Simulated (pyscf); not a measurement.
silanol (HO–SiH₃) + HO–Ga(OH)–F → HO–SiH₂–O–Ga(OH)–F + hydrogen (H₂) (multi-bond step; singlet surface; H–O, Ga–O, H–Si broken, Ga–O, H–H, O–Si formed). Structures and frequencies: ωB97X-D3(BJ)/def2-SVP in PySCF. Energies in kcal/mol from the separated reactants.

```
level                   barrier  reaction energy
----------------------  -------  ---------------
PBE/def2-TZVP               7.0            -24.6
B3LYP-D3(BJ)/def2-TZVP        …                …
PBE0-D3(BJ)/def2-TZVP       4.9            -27.4
M06-2X/def2-TZVP            3.6            -33.8
ωB97M-D3(BJ)/def2-TZVP      7.9            -28.3
HF/def2-TZVP                  …            -25.3
```

### Question
What belongs in the gaps?

### Answer

- B3LYP-D3(BJ)/def2-TZVP, barrier: 9.1
- B3LYP-D3(BJ)/def2-TZVP, reaction energy: -27.7
- HF/def2-TZVP, barrier: 25.2

The functionals in the table span 5.4 kcal/mol in this barrier, from M06-2X to B3LYP-D3(BJ). On the reactant side the descent ends in an adduct with a Ga–O, O–Si contact, 21.7 kcal/mol under the separated species and 26.3 kcal/mol under the saddle at ωB97X-D3(BJ)/def2-TZVP. On the product side the descent ends in an adduct of H₂ with HO–SiH₂–O–Ga(OH)–F, 1.1 kcal/mol under the separated species and 37.9 kcal/mol under the saddle at ωB97X-D3(BJ)/def2-TZVP. What is counted as formed (Ga–O, O–Si) is already present as a longer contact in the reactant adduct; forming that adduct is a step of its own. What is counted as broken (Ga–O) persists as a longer contact inside HO–SiH₂–O–Ga(OH)–F, and stays there when H₂ leaves. At the saddle there is also a short H–Si contact that neither side keeps. At ωB97X-D3(BJ)/def2-TZVP the barrier from the zero used here is 4.5 kcal/mol. HO–SiH₂–O–Ga(OH)–F is closed into a ring by a dative Ga–O contact, which also brings Ga and Si close without a bond between them. One saddle was located; it need not be the lowest between these sides. Elements up to Kr have no core potential and no relativistic terms here.
